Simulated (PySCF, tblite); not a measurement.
# C3H4ClF: metal-cation adducts, part 3 of 4

tblite 0.8.0 and PySCF 2.14.0. Atoms count from 0. The steps go on from the part before.

### 22 Geometry optimisation at PBE0-D3(BJ)/def2-SVP

This step treats C₃H₄ClFK+, `C=C(F)CCl.[K+]`.

What the job is given:

```
{"job": {"xc": "PBE0", "basis": "def2-SVP", "d3": "d3bj", "grid": 1, "kind": "geom"}, "charge": 1, "multiplicity": 1}
C      1.368296    -0.174161     0.444442
C      0.329757     0.340691    -0.178112
F      0.459810     1.430070    -0.959386
C     -1.110464    -0.094702    -0.191066
Cl    -1.364026    -1.523455     0.799613
H      1.286701    -1.042725     1.070408
H      2.338978     0.274882     0.338552
H     -1.414371    -0.326335    -1.215551
H     -1.742275     0.705295     0.205298
K     -3.360763    -3.587715     1.029392
```

Standard output:

```text
step   0  E = -1275.56690653  max force = 0.013280
step   1  E = -1275.56930229  max force = 0.002603
step   2  E = -1275.56946471  max force = 0.001204
step   3  E = -1275.56938458  max force = 0.002414
step   4  E = -1275.56948608  max force = 0.000846
step   5  E = -1275.56947630  max force = 0.000624
step   6  E = -1275.56946652  max force = 0.000287
step   7  E = -1275.56946160  max force = 0.000215
step   8  E = -1275.56945939  max force = 0.000166
step   9  E = -1275.56945829  max force = 0.000165
optimisation converged
```

Run time: 49 s. Hardware: 1 thread of Arm Neoverse V2, shared host.

The steps of the relaxation: (the energy doesn't fall at every step)

| step | energy from step 0 (eV) | largest force component (eV/Å) |
| --- | --- | --- |
| 0 | 0.0000 | 0.6829 |
| 1 | -0.0652 | 0.1339 |
| 2 | -0.0696 | 0.0619 |
| 3 | -0.0674 | 0.1241 |
| 4 | -0.0702 | 0.0435 |
| 5 | -0.0699 | 0.0321 |
| 6 | -0.0697 | 0.0148 |
| 7 | -0.0695 | 0.0111 |
| 8 | -0.0695 | 0.0085 |
| 9 | -0.0694 | 0.0085 |

Distances of close pairs at the start and the end, largest changes first:

| bond | before (Å) | after (Å) | change (Å) |
| --- | --- | --- | --- |
| Cl4–K9 | 2.881 | 3.073 | +0.192 |
| C3–Cl4 | 1.757 | 1.796 | +0.039 |
| C0–H6 | 1.075 | 1.091 | +0.016 |
| C0–H5 | 1.074 | 1.089 | +0.015 |
| C1–F2 | 1.347 | 1.333 | -0.014 |
| C0–C1 | 1.316 | 1.324 | +0.009 |
| C1–C3 | 1.505 | 1.497 | -0.007 |
| C3–H7 | 1.093 | 1.099 | +0.006 |

The end geometry stands in the next job.

| at the end point | value |
| --- | --- |
| point group (found at 0.08 Å tolerance) | C1 |
| rotational constants (GHz, main isotopes) | 7.177, 0.616, 0.580 |

### 23 Single point (C3H4ClFK+): wB97X-D3(BJ)/def2-TZVP

Geometry: PBE0-D3(BJ)/def2-SVP.

What the job is given:

```
{"job": {"kind": "sp", "xc": "wB97X", "basis": "def2-TZVP", "d3": "d3bj", "grid": 2}, "charge": 1, "multiplicity": 1}
C      1.415503    -0.200987     0.453521
C      0.374899     0.311254    -0.185727
F      0.492796     1.327177    -1.040515
C     -1.071843    -0.070626    -0.128887
Cl    -1.377677    -1.473362     0.949790
H      1.291088    -1.028946     1.149406
H      2.410559     0.214246     0.287289
H     -1.430338    -0.335490    -1.133878
H     -1.677179     0.763237     0.254982
K     -3.651410    -3.530490     0.742345
```

Standard output:

```text
coarse grid: 10864 points
cycle   1  E = -1276.6064556555  dE =  8.466e-01  |g| = 6.067e-01  |ddm| = 2.373e+00
cycle   2  E = -1276.6124279936  dE = -5.972e-03  |g| = 6.595e-01  |ddm| = 7.795e-01
cycle   3  E = -1276.6882349829  dE = -7.581e-02  |g| = 4.152e-02  |ddm| = 3.379e-01
cycle   4  E = -1276.6887004984  dE = -4.655e-04  |g| = 2.074e-02  |ddm| = 6.149e-02
cycle   5  E = -1276.6887933118  dE = -9.281e-05  |g| = 9.328e-03  |ddm| = 2.320e-02
cycle   6  E = -1276.6888129660  dE = -1.965e-05  |g| = 1.523e-03  |ddm| = 9.537e-03
cycle   7  E = -1276.6888142628  dE = -1.297e-06  |g| = 9.517e-04  |ddm| = 3.557e-03
final grid: 91144 points
cycle   8  E = -1276.6774473176  dE = -6.128e-05  |g| = 6.513e-03  |ddm| = 3.565e-02
cycle   9  E = -1276.6774489547  dE = -1.637e-06  |g| = 4.838e-03  |ddm| = 6.303e-03
cycle  10  E = -1276.6774516079  dE = -2.653e-06  |g| = 1.012e-03  |ddm| = 2.748e-03
cycle  11  E = -1276.6774517451  dE = -1.372e-07  |g| = 1.472e-04  |ddm| = 5.992e-04
cycle  12  E = -1276.6774517503  dE = -5.252e-09  |g| = 3.127e-05  |ddm| = 1.923e-04
converged SCF energy = -1276.6774517503
```

Wall time 12 s (1 thread of Arm Neoverse V2, shared host); peak memory 0.97 GiB.

### 24 Optimising the geometry with GFN2-xTB

This step treats C₃H₄ClFNa+, `C=C(F)CCl.[Na+]`.

What the job is given:

```
{"job": {"kind": "relax", "xc": "GFN2-xTB", "basis": "xTB"}, "charge": 1, "multiplicity": 1}
C      1.349600    -0.228500     0.459800
C      0.338000     0.397700    -0.201300
F      0.580600     1.506900    -0.868400
C     -1.097900     0.032100    -0.303300
Cl    -1.524200    -1.471000     0.593900
H      1.118900    -1.138800     1.010600
H      2.343400     0.195300     0.428000
H     -1.349700    -0.102400    -1.338000
H     -1.702700     0.831500     0.113900
Na     2.470500    -1.582300    -1.301900
```

Standard output:

```text
step      E/eV     max force
  0    -477.32286    2.142
  1    -477.37039    1.527
  2    -477.39543    0.449
  3    -477.40679    0.448
  4    -477.42893    0.377
  5    -477.43552    0.241
  6    -477.44007    0.277
  7    -477.44490    0.365
  8    -477.45188    0.362
  9    -477.45951    0.306
 10    -477.46739    0.258
 11    -477.47502    0.281
 12    -477.48175    0.246
 13    -477.48749    0.289
 14    -477.49383    0.283
 15    -477.50343    0.310
 16    -477.52786    0.543
 17    -477.47668    1.135
 18    -477.54887    0.591
 19    -477.56144    0.604
 20    -477.60495    0.915
 21    -477.63539    0.580
 22    -477.65366    0.343
 23    -477.67742    0.314
 24    -477.71828    0.389
 25    -477.77681    0.702
 26    -477.81477    1.050
 27    -477.88054    0.549
 28    -477.92851    0.742
 29    -477.98000    0.955
 30    -478.02251    0.670
 31    -478.05792    0.584
 32    -478.07778    0.819
 33    -478.10881    0.601
 34    -478.12039    0.436
 35    -478.13604    0.373
 36    -478.14294    0.482
 37    -478.15105    0.426
 38    -478.16365    0.193
 39    -478.16700    0.184
 40    -478.17463    0.300
 41    -478.18134    0.368
 42    -478.19145    0.319
 43    -478.20418    0.405
 44    -478.21907    0.540
 45    -478.23327    0.516
 46    -478.24426    0.595
 47    -478.25793    0.323
 48    -478.26875    0.304
 49    -478.28224    0.427
 50    -478.28824    0.297
 51    -478.29287    0.313
 52    -478.29568    0.187
 53    -478.29960    0.209
 54    -478.30375    0.266
 55    -478.30694    0.160
 56    -478.30947    0.138
 57    -478.31156    0.110
 58    -478.31375    0.109
 59    -478.31531    0.105
 60    -478.31671    0.091
 61    -478.31773    0.081
 62    -478.31844    0.060
 63    -478.31889    0.062
 64    -478.31945    0.076
 65    -478.32024    0.077
 66    -478.32110    0.072
 67    -478.32174    0.054
 68    -478.32218    0.050
 69    -478.32272    0.063
 70    -478.32362    0.089
 71    -478.32478    0.105
 72    -478.32562    0.076
 73    -478.32601    0.045
 74    -478.32622    0.047
 75    -478.32642    0.037
 76    -478.32663    0.038
 77    -478.32678    0.038
 78    -478.32688    0.037
 79    -478.32702    0.043
 80    -478.32730    0.051
 81    -478.32773    0.062
 82    -478.32813    0.049
 83    -478.32832    0.031
 84    -478.32839    0.022
 85    -478.32843    0.025
 86    -478.32849    0.024
 87    -478.32854    0.014
 88    -478.32857    0.017
 89    -478.32860    0.020
 90    -478.32863    0.021
 91    -478.32870    0.027
 92    -478.32879    0.025
 93    -478.32886    0.015
 94    -478.32889    0.013
 95    -478.32891    0.011
 96    -478.32893    0.010
 97    -478.32895    0.009
```

Relaxation path: (not every step is listed)

| step | energy from step 0 (eV) | largest force (eV/Å) |
| --- | --- | --- |
| 0 | 0.0000 | 2.1421 |
| 1 | -0.0475 | 1.5274 |
| 2 | -0.0726 | 0.4486 |
| 3 | -0.0839 | 0.4477 |
| 4 | -0.1061 | 0.3771 |
| 5 | -0.1127 | 0.2411 |
| 6 | -0.1172 | 0.2768 |
| 7 | -0.1220 | 0.3647 |
| 8 | -0.1290 | 0.3624 |
| 16 | -0.2050 | 0.5434 |
| 24 | -0.3954 | 0.3891 |
| 32 | -0.7549 | 0.8188 |
| 40 | -0.8518 | 0.2999 |
| 48 | -0.9459 | 0.3040 |
| 56 | -0.9866 | 0.1375 |
| 64 | -0.9966 | 0.0759 |
| 72 | -1.0028 | 0.0762 |
| 80 | -1.0044 | 0.0513 |
| 88 | -1.0057 | 0.0172 |
| 92 | -1.0059 | 0.0252 |
| 93 | -1.0060 | 0.0154 |
| 94 | -1.0060 | 0.0127 |
| 95 | -1.0061 | 0.0114 |
| 96 | -1.0061 | 0.0102 |
| 97 | -1.0061 | 0.0086 |

Distances of close pairs at the start and the end, largest changes first:

| bond | before (Å) | after (Å) | change (Å) |
| --- | --- | --- | --- |
| H6–Na9 | 2.484 | 4.350 | +1.867 |
| Cl4–Na9 | 4.423 | 2.595 | -1.828 |
| F2–Na9 | 3.647 | 2.022 | -1.625 |
| C0–Na9 | 2.489 | 4.108 | +1.619 |
| C1–F2 | 1.317 | 1.398 | +0.081 |
| C0–C1 | 1.361 | 1.313 | -0.048 |
| C3–H7 | 1.073 | 1.093 | +0.020 |
| C3–Cl4 | 1.802 | 1.782 | -0.019 |

The final coordinates are the input of the step that follows.

### 25 Harmonic vibrations with GFN2-xTB

What the job is given:

```
{"job": {"kind": "ir", "xc": "GFN2-xTB", "basis": "xTB"}, "charge": 1, "multiplicity": 1}
C      1.226367     0.504363     0.994180
C      0.571264     0.101203    -0.069977
F      1.273601    -0.114892    -1.258874
C     -0.870498    -0.191101    -0.262243
Cl    -1.050340    -1.804348    -0.998375
H      0.718891     0.675738     1.926723
H      2.285423     0.697247     0.961067
H     -1.334512     0.520026    -0.950990
H     -1.401790    -0.198173     0.689677
Na     1.108141    -1.749490    -2.438000
```

Standard output:

```text
mode    cm-1     km/mol
  1      62.2     23.64
  2      84.3      2.89
  3     127.7     22.01
  4     162.4     14.57
  5     214.1      9.82
  6     354.6      4.41
  7     423.6     12.85
  8     519.1      3.71
  9     702.7     10.88
 10     739.5      1.55
 11     805.3     86.18
 12     892.9     21.57
 13     906.2     19.44
 14     927.2     24.46
 15    1092.4     15.67
 16    1148.0     60.79
 17    1211.8      3.54
 18    1344.2     10.90
 19    1392.5     19.80
 20    1725.9     49.66
 21    2942.4      0.79
 22    2994.7      2.50
 23    3112.6     16.12
 24    3151.6      4.25
ZPE 161.722  H(298)-E 184.232  G(298)-E 76.712 kJ/mol  S 360.62 J/(mol K)
```

Which atoms move in the most intense modes:

| cm⁻¹ | km/mol | atoms |
| --- | --- | --- |
| 62 | 23.6 | F2 40 %, Na9 31 %, C0 17 % |
| 128 | 22.0 | Na9 64 %, Cl4 23 % |
| 805 | 86.2 | F2 47 %, C1 14 %, C3 14 %, C0 13 % |
| 893 | 21.6 | H5 19 %, C3 19 %, H8 19 %, H7 13 % |
| 927 | 24.5 | H6 35 %, H5 17 %, C0 16 %, C3 13 % |
| 1148 | 60.8 | C1 49 %, H8 19 % |
| 1392 | 19.8 | H8 44 %, H7 43 %, C3 10 % |
| 1726 | 49.7 | C1 56 %, C0 39 % |

### 26 Geometry optimisation at PBE0-D3(BJ)/def2-SVP

This step treats C3H4ClFNa+, `C=C(F)CCl.[Na+]`.

The job, as its differences from that of step 25:

```diff
@@ -1,2 +1,2 @@
-{"job": {"kind": "ir", "xc": "GFN2-xTB", "basis": "xTB"}, "charge": 1, "multiplicity": 1}
+{"job": {"xc": "PBE0", "basis": "def2-SVP", "d3": "d3bj", "grid": 1, "kind": "geom"}, "charge": 1, "multiplicity": 1}
 C      1.226367     0.504363     0.994180
```

Standard output:

```text
step   0  E = -838.01776780  max force = 0.017213
step   1  E = -838.02135207  max force = 0.004422
step   2  E = -838.02161828  max force = 0.007391
step   3  E = -838.02159238  max force = 0.005778
step   4  E = -838.02211940  max force = 0.004456
step   5  E = -838.02240489  max force = 0.001876
step   6  E = -838.02247490  max force = 0.000496
step   7  E = -838.02249808  max force = 0.000168
step   8  E = -838.02251643  max force = 0.000266
step   9  E = -838.02254053  max force = 0.000634
step  10  E = -838.02257275  max force = 0.000819
step  11  E = -838.02251185  max force = 0.001211
step  12  E = -838.02252707  max force = 0.000648
step  13  E = -838.02252649  max force = 0.000488
step  14  E = -838.02252178  max force = 0.000398
step  15  E = -838.02251855  max force = 0.000343
step  16  E = -838.02251682  max force = 0.000320
step  17  E = -838.02251595  max force = 0.000306
step  18  E = -838.02251552  max force = 0.000303
optimisation converged
```

Wall time 77 s (1 thread of Arm Neoverse V2, shared host).

Relaxation path: (the energy doesn't fall at every step)

| step | energy from step 0 (eV) | largest force component (eV/Å) |
| --- | --- | --- |
| 0 | 0.0000 | 0.8851 |
| 1 | -0.0975 | 0.2274 |
| 2 | -0.1048 | 0.3801 |
| 3 | -0.1041 | 0.2971 |
| 4 | -0.1184 | 0.2291 |
| 5 | -0.1262 | 0.0965 |
| 6 | -0.1281 | 0.0255 |
| 7 | -0.1287 | 0.0086 |
| 8 | -0.1292 | 0.0137 |
| 9 | -0.1299 | 0.0326 |
| 10 | -0.1307 | 0.0421 |
| 11 | -0.1291 | 0.0623 |
| 12 | -0.1295 | 0.0333 |
| 13 | -0.1295 | 0.0251 |
| 14 | -0.1294 | 0.0205 |
| 15 | -0.1293 | 0.0176 |
| 16 | -0.1292 | 0.0165 |
| 17 | -0.1292 | 0.0157 |
| 18 | -0.1292 | 0.0156 |

Close pairs (by a distance rule), those that changed most:

| bond | before (Å) | after (Å) | change (Å) |
| --- | --- | --- | --- |
| F2–Na9 | 2.022 | 2.245 | +0.223 |
| Cl4–Na9 | 2.595 | 2.725 | +0.130 |
| C3–Cl4 | 1.782 | 1.819 | +0.036 |
| C1–F2 | 1.398 | 1.377 | -0.021 |
| C0–H5 | 1.075 | 1.091 | +0.015 |
| C0–H6 | 1.077 | 1.092 | +0.015 |
| C0–C1 | 1.313 | 1.323 | +0.010 |
| C1–C3 | 1.484 | 1.477 | -0.006 |

The final coordinates are the input of the step that follows.

| at the end point | value |
| --- | --- |
| point group (found at 0.08 Å tolerance) | C1 |
| rotational constants (GHz, main isotopes) | 3.048, 2.121, 1.347 |

### 27 Single point (C3H4ClFNa+): wB97X-D3(BJ)/def2-TZVP

Geometry: PBE0-D3(BJ)/def2-SVP.

What the job is given:

```
{"job": {"kind": "sp", "xc": "wB97X", "basis": "def2-TZVP", "d3": "d3bj", "grid": 2}, "charge": 1, "multiplicity": 1}
C      1.230080     0.658061     0.918444
C      0.567562     0.145028    -0.105167
F      1.219517    -0.050269    -1.301760
C     -0.847457    -0.269545    -0.193572
Cl    -0.970464    -2.004034    -0.726510
H      0.727544     0.799582     1.875889
H      2.273637     0.961993     0.817357
H     -1.408601     0.312180    -0.939129
H     -1.346973    -0.199753     0.779447
Na     1.068949    -1.921921    -2.532364
```

Standard output:

```text
coarse grid: 10072 points
cycle   1  E = -838.9742932086  dE =  8.995e-01  |g| = 6.070e-01  |ddm| = 2.329e+00
cycle   2  E = -838.9805762708  dE = -6.283e-03  |g| = 6.639e-01  |ddm| = 7.856e-01
cycle   3  E = -839.0578645081  dE = -7.729e-02  |g| = 4.280e-02  |ddm| = 3.546e-01
cycle   4  E = -839.0583866290  dE = -5.221e-04  |g| = 2.314e-02  |ddm| = 7.035e-02
cycle   5  E = -839.0584989953  dE = -1.124e-04  |g| = 7.877e-03  |ddm| = 2.395e-02
cycle   6  E = -839.0585153239  dE = -1.633e-05  |g| = 2.037e-03  |ddm| = 1.019e-02
cycle   7  E = -839.0585171704  dE = -1.847e-06  |g| = 1.021e-03  |ddm| = 3.655e-03
final grid: 89776 points
cycle   8  E = -839.0556939667  dE = -1.106e-04  |g| = 7.108e-03  |ddm| = 4.098e-02
cycle   9  E = -839.0556959030  dE = -1.936e-06  |g| = 5.409e-03  |ddm| = 6.004e-03
cycle  10  E = -839.0556993817  dE = -3.479e-06  |g| = 1.096e-03  |ddm| = 2.983e-03
cycle  11  E = -839.0556995494  dE = -1.677e-07  |g| = 1.941e-04  |ddm| = 5.941e-04
cycle  12  E = -839.0556995587  dE = -9.313e-09  |g| = 4.159e-05  |ddm| = 2.550e-04
converged SCF energy = -839.0556995587
```

It took 11 s on 1 thread of Arm Neoverse V2, shared host; peak memory 0.97 GiB.

### 28 Optimising the geometry with GFN2-xTB

This step treats C₃H₄ClFNa+, `C=C(F)CCl.[Na+]`.

What the job is given:

```
{"job": {"kind": "relax", "xc": "GFN2-xTB", "basis": "xTB"}, "charge": 1, "multiplicity": 1}
C      1.349600    -0.228500     0.459800
C      0.338000     0.397700    -0.201300
F      0.580600     1.506900    -0.868400
C     -1.097900     0.032100    -0.303300
Cl    -1.524200    -1.471000     0.593900
H      1.118900    -1.138800     1.010600
H      2.343400     0.195300     0.428000
H     -1.349700    -0.102400    -1.338000
H     -1.702700     0.831500     0.113900
Na     1.057300     3.430600    -2.110200
```

Standard output:

```text
step      E/eV     max force
  0    -477.40198    4.628
  1    -477.55575    3.197
  2    -477.62393    0.649
  3    -477.63065    0.295
  4    -477.63887    0.417
  5    -477.64811    0.562
  6    -477.65647    0.387
  7    -477.66298    0.286
  8    -477.67098    0.408
  9    -477.68178    0.722
 10    -477.69347    0.711
 11    -477.70184    0.323
 12    -477.70492    0.125
 13    -477.70652    0.215
 14    -477.70798    0.237
 15    -477.70892    0.123
 16    -477.70928    0.049
 17    -477.70950    0.063
 18    -477.70979    0.099
 19    -477.71007    0.083
 20    -477.71026    0.038
 21    -477.71040    0.032
 22    -477.71057    0.076
 23    -477.71084    0.106
 24    -477.71116    0.093
 25    -477.71136    0.044
 26    -477.71145    0.024
 27    -477.71151    0.032
 28    -477.71159    0.039
 29    -477.71169    0.035
 30    -477.71181    0.037
 31    -477.71195    0.061
 32    -477.71215    0.078
 33    -477.71240    0.071
 34    -477.71263    0.046
 35    -477.71283    0.049
 36    -477.71306    0.069
 37    -477.71345    0.111
 38    -477.71411    0.133
 39    -477.71503    0.118
 40    -477.71600    0.101
 41    -477.71683    0.097
 42    -477.71738    0.080
 43    -477.71783    0.065
 44    -477.71818    0.055
 45    -477.71839    0.036
 46    -477.71852    0.051
 47    -477.71861    0.031
 48    -477.71866    0.011
 49    -477.71867    0.009
```

Along the way: (not every step is listed)

| step | energy from step 0 (eV) | largest force (eV/Å) |
| --- | --- | --- |
| 0 | 0.0000 | 4.6277 |
| 1 | -0.1538 | 3.1968 |
| 2 | -0.2219 | 0.6487 |
| 3 | -0.2287 | 0.2948 |
| 4 | -0.2369 | 0.4166 |
| 5 | -0.2461 | 0.5617 |
| 6 | -0.2545 | 0.3866 |
| 7 | -0.2610 | 0.2857 |
| 8 | -0.2690 | 0.4084 |
| 11 | -0.2999 | 0.3232 |
| 14 | -0.3060 | 0.2365 |
| 17 | -0.3075 | 0.0630 |
| 20 | -0.3083 | 0.0381 |
| 23 | -0.3089 | 0.1061 |
| 26 | -0.3095 | 0.0244 |
| 29 | -0.3097 | 0.0346 |
| 32 | -0.3102 | 0.0782 |
| 35 | -0.3109 | 0.0495 |
| 38 | -0.3121 | 0.1332 |
| 41 | -0.3149 | 0.0968 |
| 44 | -0.3162 | 0.0546 |
| 45 | -0.3164 | 0.0365 |
| 46 | -0.3165 | 0.0511 |
| 47 | -0.3166 | 0.0309 |
| 48 | -0.3167 | 0.0112 |
| 49 | -0.3167 | 0.0094 |

Distances of close pairs at the start and the end, largest changes first:

| bond | before (Å) | after (Å) | change (Å) |
| --- | --- | --- | --- |
| F2–Na9 | 2.339 | 1.957 | -0.381 |
| C1–F2 | 1.317 | 1.425 | +0.109 |
| C0–C1 | 1.361 | 1.310 | -0.051 |
| C3–H7 | 1.073 | 1.094 | +0.021 |
| C3–Cl4 | 1.802 | 1.783 | -0.019 |
| C0–H5 | 1.089 | 1.075 | -0.013 |
| C3–H8 | 1.086 | 1.094 | +0.008 |
| C0–H6 | 1.081 | 1.080 | -0.001 |

The final coordinates are the input of the step that follows.

### 29 Vibrational analysis with GFN2-xTB

What the job is given:

```
{"job": {"kind": "ir", "xc": "GFN2-xTB", "basis": "xTB"}, "charge": 1, "multiplicity": 1}
C      1.309289    -0.104466     0.374674
C      0.267071     0.407189    -0.231766
F      0.474535     1.587436    -1.003723
C     -1.161332     0.001252    -0.290722
Cl    -1.434520    -1.504430     0.623682
H      1.204177    -0.994248     0.969173
H      2.291329     0.338204     0.297824
H     -1.464488    -0.173481    -1.327321
H     -1.796924     0.778447     0.143936
Na     1.424141     3.117539    -1.770901
```

Standard output:

```text
mode    cm-1     km/mol
  1      16.3      1.58
  2      31.4     11.79
  3      75.3     26.91
  4     186.7     20.74
  5     205.9      5.43
  6     375.7     32.07
  7     403.9      0.24
  8     435.1      8.72
  9     706.5      6.33
 10     755.5     78.57
 11     775.8     76.28
 12     880.0     31.93
 13     904.4     14.29
 14     905.4      0.36
 15    1059.2    112.24
 16    1100.5      0.18
 17    1218.1      7.87
 18    1325.2     22.43
 19    1388.5     19.78
 20    1740.6     76.17
 21    2923.3      1.36
 22    2934.7      0.48
 23    3068.3     18.28
 24    3144.4     11.99
ZPE 158.870  H(298)-E 182.323  G(298)-E 71.172 kJ/mol  S 372.80 J/(mol K)
```

Which atoms move in the most intense modes:

| cm⁻¹ | km/mol | atoms |
| --- | --- | --- |
| 75 | 26.9 | F2 60 %, C3 14 %, Na9 10 % |
| 376 | 32.1 | F2 53 %, Cl4 22 % |
| 756 | 78.6 | C3 53 %, Cl4 14 % |
| 776 | 76.3 | F2 39 %, C1 19 %, C3 19 % |
| 880 | 31.9 | H5 23 %, H8 18 %, H7 18 %, C3 17 % |
| 1059 | 112.2 | C1 43 %, H5 18 %, C0 13 % |
| 1325 | 22.4 | H6 47 %, H5 41 % |
| 1741 | 76.2 | C1 56 %, C0 39 % |

### 30 Relaxing the molecule at PBE0-D3(BJ)/def2-SVP

This step treats C₃H₄ClFNa+, `C=C(F)CCl.[Na+]`.

The job, as its differences from that of step 29:

```diff
@@ -1,2 +1,2 @@
-{"job": {"kind": "ir", "xc": "GFN2-xTB", "basis": "xTB"}, "charge": 1, "multiplicity": 1}
+{"job": {"xc": "PBE0", "basis": "def2-SVP", "d3": "d3bj", "grid": 1, "kind": "geom"}, "charge": 1, "multiplicity": 1}
 C      1.309289    -0.104466     0.374674
```

Standard output:

```text
step   0  E = -837.99977102  max force = 0.023428
step   1  E = -838.00257621  max force = 0.008076
step   2  E = -838.00298447  max force = 0.005249
step   3  E = -838.00361285  max force = 0.003673
step   4  E = -838.00379778  max force = 0.001455
step   5  E = -838.00382305  max force = 0.000513
step   6  E = -838.00382951  max force = 0.000293
optimisation converged
```

It took 30 s on 1 thread of Arm Neoverse V2, shared host.

The steps of the relaxation:

| step | energy from step 0 (eV) | largest force component (eV/Å) |
| --- | --- | --- |
| 0 | 0.0000 | 1.2047 |
| 1 | -0.0763 | 0.4153 |
| 2 | -0.0874 | 0.2699 |
| 3 | -0.1045 | 0.1889 |
| 4 | -0.1096 | 0.0748 |
| 5 | -0.1103 | 0.0264 |
| 6 | -0.1104 | 0.0151 |

Close pairs (by a distance rule), those that changed most:

| bond | before (Å) | after (Å) | change (Å) |
| --- | --- | --- | --- |
| F2–Na9 | 1.957 | 2.136 | +0.178 |
| C1–F2 | 1.425 | 1.400 | -0.026 |
| C3–Cl4 | 1.783 | 1.762 | -0.021 |
| C0–H5 | 1.075 | 1.090 | +0.015 |
| C0–H6 | 1.080 | 1.091 | +0.011 |
| C0–C1 | 1.310 | 1.319 | +0.009 |
| C3–H7 | 1.094 | 1.102 | +0.008 |
| C3–H8 | 1.094 | 1.102 | +0.008 |

The end geometry stands in the next job.

| at the end point | value |
| --- | --- |
| point group (found at 0.08 Å tolerance) | Cs |
| rotational constants (GHz, main isotopes) | 8.160, 0.899, 0.814 |

(Continued in part 4 of 4.)
